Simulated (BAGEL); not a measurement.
**HF/3-21G (density fitting with qzvpp-jkfit) run of C3H4F2 (SMILES C/C(F)=C/F)**

Aim: the vertical singlet–triplet gap of C3H4F2 at HF/3-21G (density fitting with qzvpp-jkfit), from 2 runs. 

Program for the calculation: BAGEL 1.2.2.

3 further runs of the same task are left out: 1 that didn't finish, 2 set aside as unsound or not needed.

## 1. Starting point

C3H4F2: 9 atoms, total charge 0, spin state singlet. SMILES: `C/C(F)=C/F`. The coordinates come from a PBE0-D4/def2-TZVP relaxation.

Bond lengths: C1–C2 1.478 Å, C2–F3 1.339 Å, C2–C4 1.324 Å, C4–F5 1.333 Å, C1–H6 1.093 Å, C1–H7 1.093 Å, C1–H8 1.090 Å, C4–H9 1.081 Å. Some angles: C1–C2–F3 114.4°, C1–C2–C4 126.0°, F3–C2–C4 119.7°, C2–C4–F5 122.3°, C2–C1–H6 110.5°, C2–C1–H7 110.5°, C2–C1–H8 110.6°, C2–C4–H9 123.1°, F5–C4–H9 114.6°, H6–C1–H7 107.8°.

## 2. The energy at HF/3-21G (density fitting with qzvpp-jkfit)

Contents of calc.json:

```json
{ "bagel" : [

{
  "title" : "molecule",
  "basis" : "3-21g",
  "df_basis" : "qzvpp-jkfit",
  "angstrom" : true,
  "geometry" : [
    { "atom" : "C", "xyz" : [    0.766000,   -0.538500,    0.678800 ] },
    { "atom" : "C", "xyz" : [    0.118800,    0.302000,   -0.350000 ] },
    { "atom" : "F", "xyz" : [    0.973700,    0.962100,   -1.142100 ] },
    { "atom" : "C", "xyz" : [   -1.184900,    0.440400,   -0.533100 ] },
    { "atom" : "F", "xyz" : [   -1.690600,    1.221500,   -1.488200 ] },
    { "atom" : "H", "xyz" : [    1.405700,   -1.291600,    0.210700 ] },
    { "atom" : "H", "xyz" : [    1.392600,    0.072900,    1.333800 ] },
    { "atom" : "H", "xyz" : [    0.016700,   -1.045800,    1.286400 ] },
    { "atom" : "H", "xyz" : [   -1.924000,   -0.065400,    0.072700 ] }
  ]
},
{
  "title" : "hf"
},
{
  "title" : "print",
  "file" : "orbitals.molden",
  "orbitals" : true
}

]}
```

Launch:

```console
$ BAGEL_NUM_THREADS=1 BAGEL calc.json > calc.out
```

The log of the run:

```text
* using 1 threads per process

  ===============================================================
  ===============================================================

  *** Geometry ***

  { "atom" : "C", "xyz" : [      1.447530,     -1.017618,      1.282746 ] },
  { "atom" : "C", "xyz" : [      0.224499,      0.570697,     -0.661404 ] },
  { "atom" : "F", "xyz" : [      1.840026,      1.818106,     -2.158256 ] },
  { "atom" : "C", "xyz" : [     -2.239136,      0.832235,     -1.007413 ] },
  { "atom" : "F", "xyz" : [     -3.194771,      2.308300,     -2.812290 ] },
  { "atom" : "H", "xyz" : [      2.656388,     -2.440770,      0.398165 ] },
  { "atom" : "H", "xyz" : [      2.631633,      0.137761,      2.520517 ] },
  { "atom" : "H", "xyz" : [      0.031558,     -1.976276,      2.430944 ] },
  { "atom" : "H", "xyz" : [     -3.635833,     -0.123588,      0.137383 ] },

  Number of auxiliary basis functions:      451

  Since a DF basis is specified, we compute 2- and 3-index integrals:
    o Being stored without compression. Storage requirement is 0.010 GB

  Number of basis functions:       53
  Number of electrons      :       40

    * METHOD: MOLECULE                             0.16

  *** RHF ***

  === Nuclear Repulsion ===
   173.5634553076

      * DIIS with orbital gradients will be used.

  === RHF iteration (3-21g) ===
      0       -312.93289415          0.02299968           0.03
      1       -313.02504796          0.01248549           0.02
      2       -313.05334348          0.00197649           0.03
      3       -313.05460054          0.00036396           0.03
      4       -313.05465374          0.00013958           0.03
      5       -313.05466209          0.00003108           0.03
      6       -313.05466247          0.00001075           0.03
      7       -313.05466250          0.00000297           0.03
      8       -313.05466251          0.00000083           0.02
      9       -313.05466251          0.00000037           0.03
     10       -313.05466251          0.00000013           0.03
     11       -313.05466251          0.00000005           0.03
     12       -313.05466251          0.00000001           0.03
     13       -313.05466251          0.00000001           0.03
    * SCF iteration converged.

    * Permanent dipole moment:
           (    0.012981,     0.850545,    -1.033266) a.u.

    * METHOD: HF                                   0.50

    * METHOD: PRINT                                0.01

  ===============================================================
```

Wall time 0.84 s (1 thread of Intel Xeon 6975P-C (Granite Rapids), shared host).

## 3. The triplet

Contents of calc.json:

```json
{ "bagel": [

{
  "title": "molecule",
  "basis": "3-21g",
  "df_basis": "qzvpp-jkfit",
  "angstrom": true,
  "geometry": [
    { "atom": "C", "xyz": [    0.766000,   -0.538500,    0.678800 ] },
    { "atom": "C", "xyz": [    0.118800,    0.302000,   -0.350000 ] },
    { "atom": "F", "xyz": [    0.973700,    0.962100,   -1.142100 ] },
    { "atom": "C", "xyz": [   -1.184900,    0.440400,   -0.533100 ] },
    { "atom": "F", "xyz": [   -1.690600,    1.221500,   -1.488200 ] },
    { "atom": "H", "xyz": [    1.405700,   -1.291600,    0.210700 ] },
    { "atom": "H", "xyz": [    1.392600,    0.072900,    1.333800 ] },
    { "atom": "H", "xyz": [    0.016700,   -1.045800,    1.286400 ] },
    { "atom": "H", "xyz": [   -1.924000,   -0.065400,    0.072700 ] }
  ]
},
{ "title": "uhf", "nopen": 2 },
{ "title": "print", "file": "orbitals.molden", "orbitals": true }

]}
```

Launch:

```console
$ BAGEL_NUM_THREADS=1 BAGEL calc.json > calc.out
```

The log of the run:

```text
* using 1 threads per process

  ===============================================================
  ===============================================================

  *** Geometry ***

  { "atom" : "C", "xyz" : [      1.447530,     -1.017618,      1.282746 ] },
  { "atom" : "C", "xyz" : [      0.224499,      0.570697,     -0.661404 ] },
  { "atom" : "F", "xyz" : [      1.840026,      1.818106,     -2.158256 ] },
  { "atom" : "C", "xyz" : [     -2.239136,      0.832235,     -1.007413 ] },
  { "atom" : "F", "xyz" : [     -3.194771,      2.308300,     -2.812290 ] },
  { "atom" : "H", "xyz" : [      2.656388,     -2.440770,      0.398165 ] },
  { "atom" : "H", "xyz" : [      2.631633,      0.137761,      2.520517 ] },
  { "atom" : "H", "xyz" : [      0.031558,     -1.976276,      2.430944 ] },
  { "atom" : "H", "xyz" : [     -3.635833,     -0.123588,      0.137383 ] },

  Number of auxiliary basis functions:      451

  Since a DF basis is specified, we compute 2- and 3-index integrals:
    o Being stored without compression. Storage requirement is 0.010 GB

  Number of basis functions:       53
  Number of electrons      :       40

    * METHOD: MOLECULE                             0.15

  *** Open-shell HF ***

  === Nuclear Repulsion ===
   173.5634553076

      * DIIS with orbital gradients will be used.

  === UHF iteration (3-21g) ===
      0       -312.77737246          0.04475331           0.06
      1       -312.88025518          0.02554031           0.07
      2       -312.90388070          0.01534673           0.05
      3       -312.91530701          0.00145332           0.06
      4       -312.91611334          0.00044278           0.06
      5       -312.91621302          0.00019721           0.07
      6       -312.91626125          0.00004887           0.06
      7       -312.91626667          0.00001984           0.05
      8       -312.91626812          0.00000582           0.06
      9       -312.91626824          0.00000160           0.05
     10       -312.91626826          0.00000064           0.06
     11       -312.91626827          0.00000029           0.05
     12       -312.91626827          0.00000012           0.05
     13       -312.91626827          0.00000005           0.06
     14       -312.91626827          0.00000003           0.06
     15       -312.91626827          0.00000002           0.06
     16       -312.91626827          0.00000001           0.06
    * SCF iteration converged.

    * S^2 (UHF) is 2.0221

    * Permanent dipole moment:
           (    0.098447,     0.771307,    -0.935958) a.u.

    * METHOD: UHF                                  1.08

    * METHOD: PRINT                                0.01

  ===============================================================
```

It took 1.4 s on 1 thread of Intel Xeon 6975P-C (Granite Rapids), shared host.

## 4. What came out

Level: HF/3-21G (density fitting with qzvpp-jkfit).

| quantity | value |
| --- | --- |
| singlet: total energy | -313.05466 Eh |
| singlet: dipole moment | 3.40 D |
| singlet: HOMO energy | -9.93 eV |
| singlet: LUMO energy | 5.03 eV |
| singlet: HOMO–LUMO gap | 14.96 eV |
| triplet: total energy | -312.91627 Eh |
| triplet: dipole moment | 3.09 D |
| triplet: ⟨S²⟩ | 2.022 |
| vertical energy of the triplet above the singlet | 3.766 eV |

What this shows: At this shape the triplet lies 3.77 eV (363 kJ/mol) above the singlet.
